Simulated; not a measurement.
Born–Oppenheimer molecular dynamics of C3H8FO (13 atoms, charge -1, multiplicity 1). It starts from a rough guess of a transition structure, not a stationary point.

These are results of UHF/STO-3G, not measurements.

```
ensemble                      : NVE (velocity Verlet)
time step                     : 0.5 fs
steps asked                   : 150
starting velocities drawn for : 600 K
seed                          : 766141
```

Frames 5 fs apart, positions in Å, forces in eV/Å.

Velocities at 5.0 fs (Å/ps):

```
F 3.41 2.17 -11.31
C -1.09 -10.02 22.07
C 4.15 -2.92 -4.85
O -2.00 11.66 1.89
C -3.29 -0.98 -0.08
H 8.22 1.91 -12.15
H -0.80 -9.34 -15.30
H -13.45 -29.68 1.79
H -14.14 14.62 -14.88
H 33.13 -1.73 5.41
H -30.86 -4.70 4.98
H -12.62 -14.36 5.74
H 0.73 -16.78 3.45
```

```xyz
13
Properties=species:S:1:pos:R:3:forces:R:3 time_fs=5.0 energy_less_start_eV=-0.075 T=654
F -0.922 -0.145 2.303 1.50 -0.07 -2.67
C -0.084 0.040 0.939 -2.61 -0.44 4.51
C -0.894 1.262 0.433 0.74 0.24 0.13
O 0.939 0.129 -0.624 0.26 0.37 -0.15
C 0.936 -1.055 -1.332 0.32 -0.59 -1.02
H -0.408 -0.947 0.497 0.70 0.66 1.07
H 0.833 0.285 1.532 0.06 -0.68 -1.26
H -0.195 1.813 -0.173 -0.58 0.30 -0.96
H -1.271 1.978 1.183 -0.05 -1.10 0.00
H -1.690 0.773 -0.110 -0.45 1.16 -0.55
H 1.936 -1.527 -1.417 0.02 -0.48 0.45
H 0.244 -1.838 -0.946 0.34 -0.12 0.36
H 0.642 -1.047 -2.408 -0.25 0.77 0.08
13
Properties=species:S:1:pos:R:3:forces:R:3 time_fs=10.0 energy_less_start_eV=-0.654 T=1059
F -0.898 -0.136 2.236 -0.55 -0.71 2.20
C -0.123 -0.003 1.079 -0.78 3.13 -0.18
C -0.867 1.246 0.422 0.20 -1.08 -2.60
O 0.933 0.183 -0.623 1.34 -2.08 -2.88
C 0.913 -1.062 -1.333 0.91 0.48 0.73
H -0.304 -0.918 0.553 -0.04 -1.07 -0.07
H 0.916 0.181 1.405 -0.53 -0.24 0.25
H -0.222 1.765 -0.313 -0.44 -0.23 1.22
H -1.329 1.930 1.107 -0.08 0.39 0.92
H -1.675 0.817 -0.199 0.39 0.42 0.63
H 1.887 -1.630 -1.353 -0.21 0.45 -0.20
H 0.246 -1.855 -0.907 -0.22 0.34 -0.04
H 0.610 -1.043 -2.404 0.01 0.20 0.02
13
Properties=species:S:1:pos:R:3:forces:R:3 time_fs=15.0 energy_less_start_eV=0.317 T=380
F -0.886 -0.136 2.204 -6.05 -1.11 10.75
C -0.170 -0.002 1.194 4.09 0.30 -10.52
C -0.841 1.217 0.386 -1.66 -0.23 2.73
O 0.947 0.209 -0.661 1.74 -2.18 -2.61
C 0.903 -1.057 -1.324 0.14 1.43 0.73
H -0.202 -0.986 0.667 -0.73 0.97 -0.10
H 0.903 0.059 1.339 0.35 1.32 0.98
H -0.249 1.747 -0.300 1.61 1.04 -0.16
H -1.349 1.874 1.141 0.97 -0.29 -0.71
H -1.661 0.905 -0.224 -0.66 -1.18 -0.35
H 1.841 -1.665 -1.328 0.23 0.25 -0.46
H 0.206 -1.810 -0.870 -0.26 0.15 -0.31
H 0.577 -0.993 -2.391 0.21 -0.48 0.03
13
Properties=species:S:1:pos:R:3:forces:R:3 time_fs=20.0 energy_less_start_eV=-0.910 T=1240
F -0.935 -0.148 2.284 -0.62 0.07 1.92
C -0.156 0.015 1.148 0.88 0.67 0.20
C -0.835 1.183 0.372 0.65 0.77 -0.79
O 0.986 0.204 -0.736 1.23 -0.72 -0.61
C 0.897 -1.027 -1.304 0.06 -0.12 -1.65
H -0.231 -0.959 0.702 0.11 -0.53 -0.93
H 0.912 0.189 1.469 -1.44 0.22 -0.35
H -0.090 1.819 -0.183 -1.49 -1.44 0.46
H -1.241 1.823 1.128 -1.00 0.65 0.75
H -1.683 0.813 -0.258 1.42 0.58 0.51
H 1.837 -1.653 -1.385 -0.26 -0.07 0.53
H 0.120 -1.738 -0.885 0.53 -0.10 0.20
H 0.582 -1.030 -2.384 -0.07 0.02 -0.23
13
Properties=species:S:1:pos:R:3:forces:R:3 time_fs=25.0 energy_less_start_eV=-0.327 T=832
F -0.997 -0.160 2.394 2.72 0.36 -4.25
C -0.133 0.037 1.089 -4.53 -1.38 5.41
C -0.827 1.166 0.373 -0.84 1.39 3.37
O 1.043 0.190 -0.821 0.66 2.12 1.25
C 0.891 -1.000 -1.316 0.60 -2.75 -2.90
H -0.239 -0.945 0.595 0.75 0.54 0.71
H 0.772 0.383 1.548 1.43 -0.50 -0.28
H -0.080 1.729 -0.081 1.07 1.13 -1.72
H -1.274 1.822 1.155 -0.29 -0.69 -0.93
H -1.547 0.776 -0.282 -1.24 -0.05 -1.31
H 1.814 -1.667 -1.346 -0.21 -0.11 0.25
H 0.122 -1.691 -0.860 -0.05 -0.17 0.25
H 0.578 -1.071 -2.411 -0.06 0.10 0.14
13
Properties=species:S:1:pos:R:3:forces:R:3 time_fs=30.0 energy_less_start_eV=-0.504 T=956
F -1.026 -0.168 2.455 3.20 0.36 -5.22
C -0.180 0.042 1.138 -1.15 0.26 7.03
C -0.828 1.175 0.400 -1.32 0.68 -3.95
O 1.111 0.202 -0.891 0.46 1.16 0.01
C 0.894 -1.018 -1.376 0.13 -1.53 1.01
H -0.100 -0.892 0.587 -0.19 -0.04 0.68
H 0.799 0.445 1.531 -1.03 -1.30 -0.51
H -0.048 1.718 -0.189 -0.97 -0.39 1.42
H -1.427 1.766 1.079 0.02 0.66 0.13
H -1.501 0.805 -0.423 0.62 0.32 1.55
H 1.764 -1.726 -1.262 0.24 -0.19 -0.88
H 0.122 -1.673 -0.804 -0.04 0.42 -0.91
H 0.559 -1.104 -2.436 0.03 -0.40 -0.36
13
Properties=species:S:1:pos:R:3:forces:R:3 time_fs=35.0 energy_less_start_eV=-1.328 T=1533
F -1.018 -0.172 2.455 0.38 0.02 -0.46
C -0.262 0.048 1.305 -0.08 0.98 -1.35
C -0.858 1.195 0.388 -0.68 -0.81 2.19
O 1.186 0.231 -0.960 0.16 -1.11 -0.82
C 0.903 -1.065 -1.427 0.95 0.65 -0.35
H -0.032 -0.844 0.736 -1.50 -0.67 -0.16
H 0.760 0.308 1.490 0.91 1.12 1.40
H -0.083 1.726 -0.114 0.86 0.50 0.18
H -1.534 1.809 0.987 0.54 0.37 0.05
H -1.454 0.829 -0.397 -1.00 -1.20 -1.13
H 1.754 -1.819 -1.349 -0.43 0.35 -0.19
H 0.092 -1.597 -0.902 -0.52 -0.52 0.28
H 0.560 -1.202 -2.503 0.41 0.32 0.35
13
Properties=species:S:1:pos:R:3:forces:R:3 time_fs=40.0 energy_less_start_eV=-0.632 T=1046
F -1.011 -0.176 2.458 -5.82 -0.85 8.60
C -0.325 0.075 1.442 5.91 1.30 -10.09
C -0.903 1.199 0.394 -0.11 -0.61 1.83
O 1.263 0.245 -1.041 -0.17 -2.24 -0.71
C 0.921 -1.101 -1.480 -0.55 1.47 -0.07
H -0.254 -0.892 0.874 0.26 1.13 -0.12
H 0.754 0.326 1.683 -1.35 0.13 -0.10
H -0.035 1.767 0.036 -0.52 -0.87 -0.55
H -1.552 1.941 0.909 0.20 -0.94 -0.18
H -1.484 0.701 -0.424 1.06 0.87 0.99
H 1.706 -1.883 -1.467 0.35 -0.21 0.93
H 0.016 -1.594 -0.988 0.99 0.17 -0.01
H 0.625 -1.232 -2.543 -0.26 0.65 -0.52
13
Properties=species:S:1:pos:R:3:forces:R:3 time_fs=45.0 energy_less_start_eV=-1.120 T=1387
F -1.062 -0.187 2.546 -1.46 0.73 1.22
C -0.311 0.127 1.423 -3.12 0.17 0.78
C -0.941 1.190 0.441 3.22 -0.52 0.78
O 1.338 0.226 -1.131 -0.44 -1.89 -0.09
C 0.937 -1.108 -1.538 1.54 1.56 -0.57
H -0.401 -0.814 0.910 2.00 -0.65 -1.20
H 0.624 0.425 1.874 1.40 0.04 -1.12
H -0.038 1.671 0.061 -0.48 -0.07 -0.62
H -1.572 1.936 0.853 -0.97 0.45 0.89
H -1.388 0.663 -0.369 -0.70 -0.15 -0.61
H 1.700 -1.951 -1.421 -0.30 0.81 -0.31
H 0.073 -1.581 -1.047 -0.79 0.04 0.28
H 0.661 -1.143 -2.637 0.11 -0.52 0.58
13
Properties=species:S:1:pos:R:3:forces:R:3 time_fs=50.0 energy_less_start_eV=-0.993 T=1299
F -1.134 -0.191 2.653 2.46 1.32 -4.75
C -0.332 0.175 1.406 -0.40 -4.35 5.35
C -0.940 1.175 0.498 -2.25 1.69 -2.43
O 1.406 0.181 -1.223 -0.34 -0.20 0.31
C 0.972 -1.083 -1.601 -0.57 1.03 1.14
H -0.145 -0.760 0.771 -0.25 1.49 1.67
H 0.652 0.512 1.812 -0.80 -0.17 -0.44
H -0.101 1.591 -0.044 0.28 0.96 0.31
H -1.690 1.910 0.917 1.73 -1.04 -0.40
H -1.401 0.650 -0.343 -0.72 0.02 0.72
H 1.682 -1.909 -1.413 0.56 -0.62 -0.39
H 0.041 -1.528 -1.081 0.42 0.54 -0.50
H 0.701 -1.155 -2.670 -0.12 -0.68 -0.61
13
Properties=species:S:1:pos:R:3:forces:R:3 time_fs=55.0 energy_less_start_eV=-0.752 T=1131
F -1.178 -0.179 2.706 2.94 0.93 -4.75
C -0.368 0.161 1.485 0.06 0.99 3.09
C -0.959 1.176 0.511 -0.45 -1.98 -2.28
O 1.470 0.134 -1.311 0.39 1.98 0.38
C 1.003 -1.046 -1.652 0.60 -2.65 -1.77
H 0.067 -0.587 0.869 -1.15 -2.74 -0.36
H 0.600 0.594 1.708 0.07 0.72 2.14
H -0.163 1.671 -0.079 -0.55 -0.48 0.81
H -1.603 1.830 0.997 -1.13 2.16 1.17
H -1.581 0.631 -0.208 0.26 0.37 0.14
H 1.733 -1.943 -1.486 -0.90 0.42 0.31
H 0.048 -1.384 -1.181 -0.36 -0.51 0.54
H 0.736 -1.289 -2.764 0.22 0.78 0.57
13
Properties=species:S:1:pos:R:3:forces:R:3 time_fs=60.0 energy_less_start_eV=-1.285 T=1505
F -1.189 -0.155 2.703 -0.44 -0.03 -0.58
C -0.392 0.151 1.617 2.21 1.08 -2.98
C -1.009 1.163 0.508 -1.91 0.64 5.57
O 1.540 0.114 -1.393 0.94 2.26 0.25
C 1.037 -1.051 -1.727 -1.59 -1.48 0.60
H 0.000 -0.778 1.052 -0.84 1.67 1.50
H 0.479 0.753 1.989 -0.42 -1.16 -0.06
H -0.245 1.702 -0.010 0.80 -0.56 -0.98
H -1.537 1.962 1.148 0.69 -1.63 -1.63
H -1.747 0.662 -0.088 -0.07 -0.02 -0.86
H 1.646 -1.951 -1.491 0.46 -0.88 0.41
H 0.030 -1.324 -1.215 0.45 -0.18 -0.47
H 0.797 -1.286 -2.794 -0.29 0.28 -0.79
```

Of the whole run (75 fs, mean temperature of the second half 1317 K): The conserved energy stayed within 0.39 meV per atom of its start (net change 0.11 meV per atom), so the integration is sound. The system heated up, since it started high on the potential surface and ran downhill. A run of 0.075 ps of so small a system gives no equilibrium averages. The orbitals stay closed-shell, which can raise the energy where a bond breaks towards radicals; this wasn't checked here. Limits of this set-up: minimal basis, an anion without diffuse functions, the dipole of an ion depends on the origin.

Time of the run: 6.7 min on 1 thread of Intel(R) Xeon(R) Processor @ 2.50GHz (Skylake/Cascade Lake), on a shared host, peak memory 0.098 GiB.
